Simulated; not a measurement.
From input file to script: C5H10S, SMILES C/C=C(/C)SC.

```yaml
crystal:
  periodic: [false, false, false]
  atoms:
    - { symbol: C, position_ang: [-1.8251, -0.90129, -0.67181] }
    - { symbol: C, position_ang: [-0.60233, -1.13176, 0.16165] }
    - { symbol: C, position_ang: [0.55772, -0.44877, 0.16551] }
    - { symbol: C, position_ang: [1.69533, -0.84961, 1.06771] }
    - { symbol: S, position_ang: [0.84555, 0.91244, -0.88505] }
    - { symbol: C, position_ang: [0.22202, 2.24419, 0.16804] }
    - { symbol: H, position_ang: [-2.68173, -0.70729, -0.01852] }
    - { symbol: H, position_ang: [-1.73859, -0.06281, -1.36627] }
    - { symbol: H, position_ang: [-2.04255, -1.79948, -1.25853] }
    - { symbol: H, position_ang: [-0.69692, -1.9787, 0.84036] }
    - { symbol: H, position_ang: [1.95145, -0.0342, 1.75274] }
    - { symbol: H, position_ang: [1.44761, -1.72453, 1.67861] }
    - { symbol: H, position_ang: [2.58414, -1.10232, 0.47931] }
    - { symbol: H, position_ang: [0.33542, 3.1983, -0.35351] }
    - { symbol: H, position_ang: [0.78586, 2.29081, 1.10377] }
    - { symbol: H, position_ang: [-0.8379, 2.095, 0.39185] }
basis:
  gaussian:
    orbitals: "6-31G*"
hamiltonian:
  xc: r2scan
  dispersion: d4
magnetization:
  spin_polarized: true
  initial_magnetization: 4.0
```

`c5h10s_conformers.py`:
```python
import dft as az
from rdkit import Chem
from rdkit.Chem import AllChem


def main() -> None:
    rd = Chem.AddHs(Chem.MolFromSmiles("C/C=C(/C)SC"))
    ids = list(AllChem.EmbedMultipleConfs(rd, numConfs=20, randomSeed=169, pruneRmsThresh=0.4))
    field = [energy for _, energy in AllChem.MMFFOptimizeMoleculeConfs(rd)]
    distinct = {round(e, 2): i for i, e in zip(ids, field)}
    chosen = sorted(distinct.items())[:3]
    found = []
    for force_field, index in chosen:
        molecule = az.Crystal.molecule()
        for atom, xyz in zip(rd.GetAtoms(), rd.GetConformer(index).GetPositions()):
            molecule = molecule.atom(atom.GetSymbol(), xyz.round(5).tolist())
        base = (
            molecule.calculation()
            .basis(gaussian="6-31G*")
            .functional("r2scan", dispersion="d4")
            .spin("collinear", total=4)
        )
        found.append(base.run(threads=1).report["free_energy_ev"])
    print("conformer   MMFF (kcal/mol)   this level (kJ/mol)")
    for (force_field, index), e in zip(chosen, found):
        print(f"{index:9d} {force_field - chosen[0][0]:17.2f} {96.485332 * (e - min(found)):17.3f}")


if __name__ == "__main__":
    main()
```

```console
$ python c5h10s_conformers.py
conformer   MMFF (kcal/mol)   this level (kJ/mol)
        1              0.00             0.000
```

Reading the output:
- The input holds a mistake (the spin state is higher than the ground state's), so what it prints is no property of C5H10S.
- The conformers keep their force-field geometries.
- Wall time of the script: 21 s on 1 thread of Arm Neoverse V2, on a shared host, peak memory 0.38 GiB.

(Lines on the test bed's own set-up are left out of the output.)
